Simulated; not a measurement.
## Cost against result

The pair of CO₂ (SMILES O=C=O, atoms 1–3) and Cl₂ (SMILES ClCl, atoms 4–5), both closed shells, in one local arrangement (a lower one may exist), relaxed at PBE0-D4/def2-TZVP:

```xyz
5
angstrom
O -0.9141 -0.0444 -1.1492
C 0.0002 0.0496 -1.8536
O 0.9114 0.1434 -2.5580
Cl -0.3429 -0.0777 1.8501
Cl 0.3454 -0.0709 3.7109
```

Interaction energies are counterpoise-corrected; the time is that of the whole pair.

Program: an electronic-structure code. Basis: as named in each row. Cores are frozen in the correlated methods. B3LYP uses VWN-RPA correlation. Extrapolation: Hartree–Fock as exp(−7.88 √X), correlation as X^−2.97.

Times are rough, for one single point on 4 threads of a shared host (Intel Xeon Platinum 8259CL).

The estimate by CCSD(T) at an estimated basis limit (MP2 extrapolated from triple and quadruple zeta, plus CCSD(T) − MP2 in triple zeta) is -0.052 eV.

| method | basis | time (s) | interaction energy (eV) | method less estimate |
| --- | --- | --- | --- | --- |
| HF | STO-3G | under 1 | 0.010 | 0.062 |
| PBE-D4 | STO-3G | under 1 | -0.042 | 0.010 |
| SPW92 | def2-SVP | under 1 | -0.077 | -0.026 |
| PBE-D4 | def2-SVP | under 1 | -0.056 | -0.004 |
| B3LYP-D4 | 6-31G | under 1 | -0.055 | -0.003 |
| PBE0-D4 | def2-SVP | under 1 | -0.054 | -0.002 |
| CCSD(T) | def2-SVP | 2 | -0.017 | 0.035 |
| revPBE-D4 | def2-TZVPPD | 2 | -0.054 | -0.002 |
| PBE-D4 | def2-TZVPPD | 2 | -0.059 | -0.008 |
| wB97M-V | def2-SVP | 2 | -0.052 | 0.000 |
| BLYP-D4 | def2-TZVPPD | 2 | -0.055 | -0.003 |
| PBE0-D4 | def2-TZVPPD | 3 | -0.052 | 0.000 |
| HSE06-D4 | def2-TZVPPD | 3 | -0.052 | 0.000 |
| B3LYP-D4 | def2-TZVPPD | 3 | -0.055 | -0.003 |
| r2SCAN-D4 | def2-TZVPPD | 4 | -0.055 | -0.003 |
| B97M-V | def2-TZVPPD | 6 | -0.053 | -0.002 |
| B2PLYP | def2-TZVPPD | 6 | -0.030 | 0.021 |
| wB97X-V | def2-TZVPPD | 8 | -0.048 | 0.004 |
| wB97M-V | def2-TZVPPD | 8 | -0.046 | 0.006 |
| MP2 | def2-QZVPPD | 12 | -0.056 | -0.005 |
| CCSD(T) | def2-TZVPPD | 66 | -0.043 | 0.009 |

No T1 diagnostic of these runs exceeds 0.019.
